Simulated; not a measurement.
The input, for the program:

```yaml
crystal:
  periodic: [false, false, false]
  atoms:
    - {symbol: Si, position_ang: [0.000000, 0.000000, 0.000000]}
    - {symbol: Al, position_ang: [0.000000, 0.000000, 4.547000]}
basis:
  gaussian: {orbitals: aug-cc-pVTZ, fitting: {mean_field: def2-universal-jkfit}}
magnetization: {spin_polarized: false, initial_magnetization: 1}
correlation: {method: fci, electrons: all}
scf: {lower_state_search: light}
output: {forces: true}
```

```sh
$ dft run in.yaml --threads 1 --pin off --events-out ev --progress --plain --max-ram 2393MiB
```

(1) What does the program do with this input?

Results:

(1) Out of memory. The input was made wrong on purpose (too large for memory), so the run isn't a sound calculation of what was asked.
```
256 factors; integrals over basis functions are off by at most 2.4e-1 eV
mean field evaluation 1: about -14439.5367 eV, gradient 7.8e0 eV
mean field evaluation 2: about -14436.1977 eV, gradient 1.9e1 eV
mean field evaluation 4: about -14440.3015 eV, gradient 2.7e0 eV
mean field evaluation 8: about -14440.4877 eV, gradient 2.8e-3 eV
mean field evaluation 16: about -14435.6216 eV, gradient 1.8e1 eV
mean field evaluation 32: about -14440.2455 eV, gradient 1.8e-6 eV
mean field evaluation 64: about -14440.3220 eV, gradient 5.9e-1 eV
mean field evaluation 96: about -14439.7927 eV, gradient 2.9e0 eV
mean field evaluation 128: about -14440.2978 eV, gradient 3.4e-2 eV
mean field -14440.48773204 eV, -530.6781360384 hartree, gradient 1.4e-6 eV, S^2 0.750000; 16 other end points of the search recorded, 0 dependent functions left out
mean field evaluation 160: about -14442.0932 eV, gradient 7.8e-1 eV
mean field evaluation 192: about -14442.1499 eV, gradient 2.2e-2 eV
unrestricted determinant -14442.14996131 eV, -530.7392218371 hartree, S^2 1.7894
reference -14440.48773204 eV, -530.6781360384 hartree; 14, 13 occupied and 86, 87 virtual orbitals, 256 factors
Error: with the densities for the forces the run needs 7.74 GiB of the host's memory, and 2.33 GiB are given
refused for memory
```

A run of the calculation behind this (2 atoms in its input) lasted 9 s of wall time on one thread of Arm Neoverse V1. The machine was shared, and the program was a development build.
